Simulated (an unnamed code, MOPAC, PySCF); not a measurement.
Pair of molecules: HF (SMILES F) (first 2 atoms) with CH4 (SMILES C); geometry from B3LYP-D3(BJ)/def2-TZVP, rigid monomers moved along the line of their centres of mass till H2···C3 is 2.06 Å.
(charge 0, multiplicity 1):
```csv
atom,x (Å),y (Å),z (Å)
F,-0.3093,-0.0240,-0.3173
H,-0.2490,-0.0113,0.6076
C,-0.0604,-0.0316,2.6626
H,-0.2637,0.9848,2.3228
H,0.0170,-0.0249,3.7482
H,-0.8753,-0.6973,2.3757
H,0.8825,-0.3878,2.2466
```

Interaction energies are E(AB) − E(A) − E(B) at the monomers' geometry in the complex; basis-set methods are counterpoise corrected.

Cores are frozen in the correlated methods. The state that PM3, PM6 reach isn't checked.

Run with the unnamed code (Gaussian basis) for Hartree–Fock, density functionals and correlated methods; MOPAC for PM3, PM6 (differences of heats of formation); PySCF for the dispersion terms.

Task: One of these levels gives 4.1 kJ/mol for the interaction energy. Which?
A) r2SCAN-D4/def2-TZVPPD
B) PM3
C) SCS-MP2/aug-cc-pVDZ
D) PM6

Result: D, PM6. The others give -0.9 (PM3), -8.0 (r2SCAN-D4/def2-TZVPPD), 0.8 (SCS-MP2/aug-cc-pVDZ)

The unnamed code is a quantum-chemistry and plane-wave program.
